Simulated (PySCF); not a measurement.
## What builds the first ionisation energy along the alkaline earths

Calculated with PySCF 2.14 from differences of total energies of unrestricted determinants, without spin-orbit coupling. Each column adds one step, in eV (sums use unrounded values): valence MP2, valence CCSD, valence triples, then the next inner shell at CCSD(T) (Be 1s, Mg 2s 2p, Ca 3s 3p, Sr 4s 4p, Ba 5s 5p, Ra 6s 6p). References (NIST) marked * lie between the lowest fine-structure levels; the others compare directly ((s) semi-empirical, (t) theoretical).

| element | UHF | + MP2 | + CCSD | + (T) | + inner shell | sum | reference |
| --- | --- | --- | --- | --- | --- | --- | --- |
| Be [He] 2s2 → [He] 2s1 (ANO-RCC-VTZP, spin-free X2C) | 8.039 | 0.747 | 0.502 | 0.000 | 0.006 | 9.293 | 9.323 |
| Mg [Ne] 3s2 → [Ne] 3s1 (ANO-RCC-VTZP, spin-free X2C) | 6.621 | 0.568 | 0.333 | 0.000 | 0.046 | 7.568 | 7.646 |
| Ca [Ar] 4s2 → [Ar] 4s1 (ANO-RCC-VTZP, spin-free X2C) | 5.138 | 0.491 | 0.276 | 0.000 | 0.116 | 6.020 | 6.113 |
| Sr [Kr] 5s2 → [Kr] 5s1 (ANO-RCC-VTZP, spin-free X2C) | 4.742 | 0.456 | 0.243 | 0.000 | 0.155 | 5.595 | 5.695 |
| Ba [Xe] 6s2 → [Xe] 6s1 (ANO-RCC-VTZP, spin-free X2C) | 4.319 | 0.443 | 0.198 | 0.000 | 0.227 | 5.187 | 5.212 |
| Ra [Rn] 7s2 → [Rn] 7s1 (ANO-RCC-VTZP, spin-free X2C) | 4.329 | 0.407 | 0.164 | 0.000 | 0.264 | 5.165 | 5.278 |

What remains against the references is mostly basis incompleteness.

These are valence bases, so the inner-shell step is incomplete.
